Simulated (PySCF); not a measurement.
## The electron affinity along group 16

All values are computed (PySCF 2.14, energy differences of UHF-based or UKS calculations, no spin-orbit coupling). Values in eV. The last column holds reference values (measured affinities from photodetachment; the arrow runs from anion to atom). Unmarked ones compare directly (S terms, centres of terms, or small fine structure); those marked * lie between the lowest fine-structure levels and include a spin-orbit shift.

```csv
element,configurations,LDA,PBE,SCS-MP2 (valence),CCSD (valence),CCSD(T) (valence),CCSDT (valence),reference
"O (aug-cc-pVDZ, non-relativistic)",[He] 2s2 2p5 → [He] 2s2 2p4,2.037,1.759,1.208,1.088,1.187,1.199,1.461
"S (aug-cc-pV(D+d)Z, non-relativistic)",[Ne] 3s2 3p5 → [Ne] 3s2 3p4,2.393,2.177,1.777,1.724,1.778,1.784,2.077 *
"Se (aug-cc-pVDZ-PP with ECP10MDF, ECP)",[Ar] 3d10 4s2 4p5 → [Ar] 3d10 4s2 4p4,2.329,2.087,1.698,1.691,1.735,1.741,2.021 *
"Te (aug-cc-pVDZ-PP with ECP28MDF, ECP)",[Kr] 4d10 5s2 5p5 → [Kr] 4d10 5s2 5p4,2.317,2.073,1.703,1.710,1.746,1.751,1.971 *
"Po (aug-cc-pVDZ-PP with ECP60MDF, ECP)",[Xe] 4f14 5d10 6s2 6p5 → [Xe] 4f14 5d10 6s2 6p4,2.229,1.966,1.556,1.586,1.621,1.627,n/a
```

The highest occupied level of the anion is positive for O⁻ at LDA, PBE; S⁻ at LDA, PBE; Se⁻ at LDA, PBE; Te⁻ at LDA, PBE; Po⁻ at LDA, PBE, so there the basis helps to hold the electron.

For Po a determinant mixes LS terms or the coupling is close to jj, so these rows are model values.

"Valence" correlates the outer s and p shells and, in groups 3 to 12 and the f block, the outer d or f shell, open or full, or the next shell where the ion has no valence electron left; the wider scheme adds the next inner shell.
